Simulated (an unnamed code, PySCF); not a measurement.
Species: CH₈FNSi₂ (charge 0, singlet). 
Structure (B3LYP-D3(BJ)/def2-TZVP (unnamed code) minimum search):
```xyz
13

Si     0.8017     0.6594    -0.3039
C      1.6931    -0.9113    -0.7270
F      1.3454     1.1346     1.1381
N     -0.9012     0.4471    -0.2836
Si    -1.8640    -0.8964     0.2401
H      1.1013     1.7722    -1.2287
H      1.3956    -1.2742    -1.7127
H      2.7716    -0.7419    -0.7359
H      1.4846    -1.6961     0.0020
H     -1.4246     1.2811    -0.5173
H     -2.7940    -0.5023     1.3251
H     -0.9436    -1.9424     0.7338
H     -2.6775    -1.4518    -0.8690
```
Charge 0, spin multiplicity 1.


Wanted: enthalpy of formation at 298 K (from the atomisation energy, B3LYP-D3(BJ)/def2-TZVP harmonic zero-point and thermal terms from PySCF, and the atoms' enthalpies of formation in the G2/97 table, which holds older values for B and Si; no spin-orbit terms, and no core term in the frozen-core levels), in kJ/mol. Cores are frozen in the correlated levels unless marked. UHF or UKS for open shells. Spin-orbit coupling is left out. No relativistic terms. The coupled-cluster limit lacks core correlation, which all-electron functionals hold. Basis-set limits of correlation are two-point, X^-3; Hartree-Fock from the larger set.

```tsv
level	program	enthalpy of formation at 298 K (kJ/mol)
PBE-D4/def2-TZVPD	unnamed code + dftd4	-556.0
```

Task: Estimate the value at CCSD(T)/CBS(cc-pV(T+d)Z,cc-pV(Q+d)Z) as computed with the unnamed code.

Result: -572.9 kJ/mol
